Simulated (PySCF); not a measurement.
PySCF job for C₃H₉N, SMILES CN(C)C, PBE/def2-TZVP. The structure is a stationary point at PBE0-D3(BJ)/def2-SVP.

```python
import numpy as np
from pyscf import gto, scf, dft, lo
from pyscf.data import radii
from pyscf.prop.polarizability import rks as pol

mol = gto.M(
    atom='''
    C    -1.19630550   -0.69068730   -0.05542686
    N    -0.00000000   -0.00000000    0.34543963
    C     0.00000000    1.38137460   -0.05542686
    C     1.19630549   -0.69068730   -0.05542686
    H    -1.31789340   -0.76088609   -1.16222526
    H    -2.08429489   -0.17650010    0.34438030
    H    -1.19500103   -1.71680226    0.34438030
    H     0.00000000    1.52177221   -1.16222526
    H     0.88929387    1.89330237    0.34438030
    H    -0.88929385    1.89330238    0.34438030
    H     1.31789338   -0.76088611   -1.16222526
    H     2.08429489   -0.17650012    0.34438030
    H     1.19500102   -1.71680227    0.34438030
    ''',
    basis='def2-TZVP',
    charge=0,
    spin=0,
    symmetry=True,
    max_memory=1600,
    verbose=4,
)
mf = dft.RKS(mol, xc='pbe').density_fit(auxbasis='def2-universal-jkfit')
mf.grids.level = 3
mf.conv_tol = 1e-10
mf.max_cycle = 100
mf.kernel()
mf.analyze()

# [left out here: the lines that compute and print the populations, bond orders and multipoles]
```

It prints:

```
PySCF version 2.14.0

[INPUT] verbose = 4
[INPUT] num. atoms = 13
[INPUT] num. electrons = 34
[INPUT] charge = 0
[INPUT] spin (= nelec alpha-beta = 2S) = 0
[INPUT] symmetry True subgroup None
[INPUT] Mole.unit = angstrom
[INPUT] Symbol           X                Y                Z      unit          X                Y                Z       unit  Magmom
[INPUT]  1 C     -1.196305500000  -0.690687300000  -0.055426860000 AA   -2.260689756311  -1.305209834715  -0.104741585345 Bohr   0.0
[INPUT]  2 N      0.000000000000   0.000000000000   0.345439630000 AA    0.000000000000   0.000000000000   0.652786293271 Bohr   0.0
[INPUT]  3 C      0.000000000000   1.381374600000  -0.055426860000 AA    0.000000000000   2.610419669431  -0.104741585345 Bohr   0.0
[INPUT]  4 C      1.196305490000  -0.690687300000  -0.055426860000 AA    2.260689737414  -1.305209834715  -0.104741585345 Bohr   0.0
[INPUT]  5 H     -1.317893400000  -0.760886090000  -1.162225260000 AA   -2.490457587372  -1.437866322091  -2.196287436451 Bohr   0.0
[INPUT]  6 H     -2.084294890000  -0.176500100000   0.344380300000 AA   -3.938746504930  -0.333536849958   0.650784449696 Bohr   0.0
[INPUT]  7 H     -1.195001030000  -1.716802260000   0.344380300000 AA   -2.258224665273  -3.244286081434   0.650784449696 Bohr   0.0
[INPUT]  8 H      0.000000000000   1.521772210000  -1.162225260000 AA    0.000000000000   2.875732700874  -2.196287436451 Bohr   0.0
[INPUT]  9 H      0.889293870000   1.893302370000   0.344380300000 AA    1.680521858555   3.577822950290   0.650784449696 Bohr   0.0
[INPUT] 10 H     -0.889293850000   1.893302380000   0.344380300000 AA   -1.680521820760   3.577822969187   0.650784449696 Bohr   0.0
[INPUT] 11 H      1.317893380000  -0.760886110000  -1.162225260000 AA    2.490457549577  -1.437866359886  -2.196287436451 Bohr   0.0
[INPUT] 12 H      2.084294890000  -0.176500120000   0.344380300000 AA    3.938746504930  -0.333536887753   0.650784449696 Bohr   0.0
[...]
MO #130 (A' #76), energy= 3.0649883959223 occ= 0
MO #131 (A" #55), energy= 3.0707962710383 occ= 0
MO #132 (A" #56), energy= 3.10465220630632 occ= 0
MO #133 (A' #77), energy= 3.10465730792356 occ= 0
MO #134 (A" #57), energy= 3.16620128840463 occ= 0
MO #135 (A' #78), energy= 3.16620402304573 occ= 0
MO #136 (A" #58), energy= 3.26958687691837 occ= 0
MO #137 (A' #79), energy= 3.26959268475794 occ= 0
MO #138 (A" #59), energy= 3.29441981297518 occ= 0
MO #139 (A" #60), energy= 3.31715648510099 occ= 0
MO #140 (A" #61), energy= 3.37696379416825 occ= 0
MO #141 (A' #80), energy= 3.3769646268137 occ= 0
MO #142 (A' #81), energy= 3.39644859636762 occ= 0
MO #143 (A" #62), energy= 3.44044566667758 occ= 0
MO #144 (A' #82), energy= 3.44044593126424 occ= 0
MO #145 (A' #83), energy= 3.54495032183644 occ= 0
MO #146 (A" #63), energy= 3.54495184241859 occ= 0
MO #147 (A' #84), energy= 3.56113152778436 occ= 0
MO #148 (A" #64), energy= 3.66419488811444 occ= 0
MO #149 (A' #85), energy= 3.66956918682016 occ= 0
MO #150 (A" #65), energy= 3.73878232900804 occ= 0
MO #151 (A' #86), energy= 3.73878421620532 occ= 0
MO #152 (A" #66), energy= 4.04787681508765 occ= 0
MO #153 (A' #87), energy= 4.04787711629822 occ= 0
MO #154 (A" #67), energy= 4.13954415100296 occ= 0
MO #155 (A' #88), energy= 4.13954934524759 occ= 0
MO #156 (A" #68), energy= 4.14823657025458 occ= 0
MO #157 (A' #89), energy= 4.19700507940642 occ= 0
MO #158 (A" #69), energy= 4.21569861125404 occ= 0
MO #159 (A' #90), energy= 4.21570430379543 occ= 0
MO #160 (A' #91), energy= 4.28380071897733 occ= 0
MO #161 (A' #92), energy= 4.31665159875729 occ= 0
MO #162 (A" #70), energy= 4.31665207839782 occ= 0
MO #163 (A' #93), energy= 4.74344179969452 occ= 0
MO #164 (A' #94), energy= 4.84563953789822 occ= 0
MO #165 (A" #71), energy= 4.84564297107964 occ= 0
MO #166 (A' #95), energy= 5.10024745545323 occ= 0
MO #167 (A" #72), energy= 5.17284009921681 occ= 0
MO #168 (A' #96), energy= 5.17284082624694 occ= 0
MO #169 (A" #73), energy= 5.23475489897693 occ= 0
MO #170 (A' #97), energy= 5.23477279321111 occ= 0
MO #171 (A" #74), energy= 5.42639814946588 occ= 0
MO #172 (A' #98), energy= 5.51958465432529 occ= 0
MO #173 (A" #75), energy= 5.51959343208603 occ= 0
MO #174 (A' #99), energy= 5.64711358572505 occ= 0
MO #175 (A' #100), energy= 22.1089164526975 occ= 0
MO #176 (A" #76), energy= 22.1467239253673 occ= 0
MO #177 (A' #101), energy= 22.1467246282111 occ= 0
MO #178 (A' #102), energy= 32.1485233964739 occ= 0
 ** Mulliken pop on meta-lowdin orthogonal AOs  **
 ** Mulliken pop  **
pop of  0 C 1s            1.99985
pop of  0 C 2s            1.03250
pop of  0 C 3s            0.00263
pop of  0 C 4s            0.00118
pop of  0 C 5s            0.00009
pop of  0 C 2px           0.98493
pop of  0 C 2py           1.09143
pop of  0 C 2pz           1.11541
pop of  0 C 3px           0.00353
pop of  0 C 3py           0.00240
pop of  0 C 3pz           0.00340
pop of  0 C 4px           0.00058
pop of  0 C 4py           0.00032
pop of  0 C 4pz           0.00032
pop of  0 C 3dxy          0.00119
pop of  0 C 3dyz          0.00101
pop of  0 C 3dz^2         0.00168
pop of  0 C 3dxz          0.00194
pop of  0 C 3dx2-y2       0.00082
pop of  0 C 4dxy          0.00015
pop of  0 C 4dyz          0.00010
pop of  0 C 4dz^2         0.00010
pop of  0 C 4dxz          0.00013
pop of  0 C 4dx2-y2       0.00028
pop of  0 C 4f-3          0.00070
pop of  0 C 4f-2          0.00005
pop of  0 C 4f-1          0.00005
pop of  0 C 4f+0          0.00107
pop of  0 C 4f+1          0.00010
pop of  0 C 4f+2          0.00004
pop of  0 C 4f+3          0.00002
pop of  1 N 1s            1.99990
pop of  1 N 2s            1.25911
pop of  1 N 3s            0.00493
pop of  1 N 4s            0.00027
pop of  1 N 5s            0.00001
pop of  1 N 2px           1.09950
pop of  1 N 2py           1.09950
pop of  1 N 2pz           1.68158
pop of  1 N 3px           0.00198
pop of  1 N 3py           0.00198
pop of  1 N 3pz           0.01451
pop of  1 N 4px           0.00006
pop of  1 N 4py           0.00006
pop of  1 N 4pz           0.00038
pop of  1 N 3dxy          0.00056
pop of  1 N 3dyz          0.00168
pop of  1 N 3dz^2         0.00171
pop of  1 N 3dxz          0.00168
pop of  1 N 3dx2-y2       0.00056
pop of  1 N 4dxy          0.00017
pop of  1 N 4dyz          0.00009
pop of  1 N 4dz^2         0.00010
pop of  1 N 4dxz          0.00009
pop of  1 N 4dx2-y2       0.00017
pop of  1 N 4f-3          0.00043
pop of  1 N 4f-2          0.00001
pop of  1 N 4f-1          0.00018
pop of  1 N 4f+0          0.00045
pop of  1 N 4f+1          0.00018
pop of  1 N 4f+2          0.00001
pop of  1 N 4f+3          0.00000
pop of  2 C 1s            1.99985
pop of  2 C 2s            1.03250
pop of  2 C 3s            0.00263
pop of  2 C 4s            0.00118
pop of  2 C 5s            0.00009
pop of  2 C 2px           1.14468
pop of  2 C 2py           0.93168
pop of  2 C 2pz           1.11541
pop of  2 C 3px           0.00184
pop of  2 C 3py           0.00409
pop of  2 C 3pz           0.00340
pop of  2 C 4px           0.00019
pop of  2 C 4py           0.00071
pop of  2 C 4pz           0.00032
pop of  2 C 3dxy          0.00063
pop of  2 C 3dyz          0.00241
pop of  2 C 3dz^2         0.00168
pop of  2 C 3dxz          0.00055
pop of  2 C 3dx2-y2       0.00138
pop of  2 C 4dxy          0.00034
pop of  2 C 4dyz          0.00015
pop of  2 C 4dz^2         0.00010
pop of  2 C 4dxz          0.00008
pop of  2 C 4dx2-y2       0.00009
pop of  2 C 4f-3          0.00070
pop of  2 C 4f-2          0.00004
pop of  2 C 4f-1          0.00013
pop of  2 C 4f+0          0.00107
pop of  2 C 4f+1          0.00002
pop of  2 C 4f+2          0.00005
pop of  2 C 4f+3          0.00002
pop of  3 C 1s            1.99985
pop of  3 C 2s            1.03250
pop of  3 C 3s            0.00263
pop of  3 C 4s            0.00118
pop of  3 C 5s            0.00009
pop of  3 C 2px           0.98493
pop of  3 C 2py           1.09143
pop of  3 C 2pz           1.11541
pop of  3 C 3px           0.00353
pop of  3 C 3py           0.00240
pop of  3 C 3pz           0.00340
pop of  3 C 4px           0.00058
pop of  3 C 4py           0.00032
pop of  3 C 4pz           0.00032
pop of  3 C 3dxy          0.00119
pop of  3 C 3dyz          0.00101
pop of  3 C 3dz^2         0.00168
pop of  3 C 3dxz          0.00194
pop of  3 C 3dx2-y2       0.00082
pop of  3 C 4dxy          0.00015
pop of  3 C 4dyz          0.00010
pop of  3 C 4dz^2         0.00010
pop of  3 C 4dxz          0.00013
pop of  3 C 4dx2-y2       0.00028
pop of  3 C 4f-3          0.00070
pop of  3 C 4f-2          0.00005
pop of  3 C 4f-1          0.00005
pop of  3 C 4f+0          0.00107
pop of  3 C 4f+1          0.00010
pop of  3 C 4f+2          0.00004
pop of  3 C 4f+3          0.00002
pop of  4 H 1s            0.91814
pop of  4 H 2s            0.00501
pop of  4 H 3s            0.00270
pop of  4 H 2px           0.00016
pop of  4 H 2py           0.00009
pop of  4 H 2pz           0.00071
pop of  5 H 1s            0.87713
pop of  5 H 2s            0.00360
pop of  5 H 3s            0.00248
pop of  5 H 2px           0.00044
pop of  5 H 2py           0.00018
pop of  5 H 2pz           0.00013
pop of  6 H 1s            0.87713
pop of  6 H 2s            0.00360
pop of  6 H 3s            0.00248
pop of  6 H 2px           0.00008
pop of  6 H 2py           0.00054
pop of  6 H 2pz           0.00013
pop of  7 H 1s            0.91814
pop of  7 H 2s            0.00501
pop of  7 H 3s            0.00270
pop of  7 H 2px           0.00006
pop of  7 H 2py           0.00019
pop of  7 H 2pz           0.00071
pop of  8 H 1s            0.87713
pop of  8 H 2s            0.00360
pop of  8 H 3s            0.00248
pop of  8 H 2px           0.00041
pop of  8 H 2py           0.00021
pop of  8 H 2pz           0.00013
pop of  9 H 1s            0.87713
pop of  9 H 2s            0.00360
pop of  9 H 3s            0.00248
pop of  9 H 2px           0.00041
pop of  9 H 2py           0.00021
pop of  9 H 2pz           0.00013
pop of  10 H 1s           0.91814
pop of  10 H 2s           0.00501
pop of  10 H 3s           0.00270
pop of  10 H 2px          0.00016
pop of  10 H 2py          0.00009
pop of  10 H 2pz          0.00071
pop of  11 H 1s           0.87713
pop of  11 H 2s           0.00360
pop of  11 H 3s           0.00248
pop of  11 H 2px          0.00044
pop of  11 H 2py          0.00018
pop of  11 H 2pz          0.00013
pop of  12 H 1s           0.87713
pop of  12 H 2s           0.00360
pop of  12 H 3s           0.00248
pop of  12 H 2px          0.00008
pop of  12 H 2py          0.00054
pop of  12 H 2pz          0.00013
 [note: PySCF takes these on meta-Lowdin orbitals]
 ** Mulliken atomic charges  **
charge of    0C =     -0.24801
charge of    1N =     -0.17186
charge of    2C =     -0.24801
charge of    3C =     -0.24801
charge of    4H =      0.07320
charge of    5H =      0.11605
charge of    6H =      0.11605
charge of    7H =      0.07320
charge of    8H =      0.11605
charge of    9H =      0.11605
charge of   10H =      0.07320
charge of   11H =      0.11605
charge of   12H =      0.11605
Dipole moment(X, Y, Z, Debye): -0.00006,  0.00003, -0.30527
Mulliken charges [-0.2802 -0.1189 -0.2802 -0.2802  0.081   0.1194  0.1194  0.081   0.1194
  0.1194  0.081   0.1194  0.1194] spin [0. 0. 0. 0. 0. 0. 0. 0. 0. 0. 0. 0. 0.]
lowdin charges [-0.3458  0.0304 -0.3458 -0.3458  0.0983  0.1187  0.1187  0.0983  0.1187
  0.1187  0.0983  0.1187  0.1187] spin [0. 0. 0. 0. 0. 0. 0. 0. 0. 0. 0. 0. 0.]
meta_lowdin charges [-0.248  -0.1719 -0.248  -0.248   0.0732  0.116   0.116   0.0732  0.116
  0.116   0.0732  0.116   0.116 ] spin [0. 0. 0. 0. 0. 0. 0. 0. 0. 0. 0. 0. 0.]
IAO charges [-0.3157 -0.2174 -0.3157 -0.3157  0.0988  0.1447  0.1447  0.0988  0.1447
  0.1447  0.0988  0.1447  0.1447] spin [0. 0. 0. 0. 0. 0. 0. 0. 0. 0. 0. 0. 0.]
bond order C1-N2: Mayer 1.012, Wiberg (Lowdin) 1.350
bond order C1-C3: Mayer 0.008, Wiberg (Lowdin) 0.196
bond order N2-C3: Mayer 1.012, Wiberg (Lowdin) 1.350
bond order C1-C4: Mayer 0.008, Wiberg (Lowdin) 0.196
bond order N2-C4: Mayer 1.012, Wiberg (Lowdin) 1.350
bond order C3-C4: Mayer 0.008, Wiberg (Lowdin) 0.196
bond order C1-H5: Mayer 0.948, Wiberg (Lowdin) 0.911
bond order C1-H6: Mayer 0.967, Wiberg (Lowdin) 0.912
bond order C1-H7: Mayer 0.967, Wiberg (Lowdin) 0.912
bond order C3-H8: Mayer 0.948, Wiberg (Lowdin) 0.911
bond order C3-H9: Mayer 0.967, Wiberg (Lowdin) 0.912
bond order C3-H10: Mayer 0.967, Wiberg (Lowdin) 0.912
bond order C4-H11: Mayer 0.948, Wiberg (Lowdin) 0.911
bond order C4-H12: Mayer 0.967, Wiberg (Lowdin) 0.912
bond order C4-H13: Mayer 0.967, Wiberg (Lowdin) 0.912
dipole / D [-1.000e-04  0.000e+00 -3.053e-01] traceless quadrupole (Buckingham) / D A [[ 1.6681 -0.      0.    ]
 [-0.      1.668  -0.    ]
 [ 0.     -0.     -3.3361]]
ESP charges [-0.5624  0.0667 -0.6176 -0.5624  0.165   0.189   0.1905  0.1804  0.2031
  0.2031  0.165   0.189   0.1905]
Isotropic polarizability 50.7161602507
Polarizability anisotropy 5.67129067758
```

The calculation finished and met its thresholds. The three methyl groups are equivalent by symmetry (C3v); their ESP charges differ (−0.56 against −0.62 on carbon) only because the potential was fitted on a coarse set of points that lacks the threefold symmetry. The polarizability and its anisotropy are in bohr³.
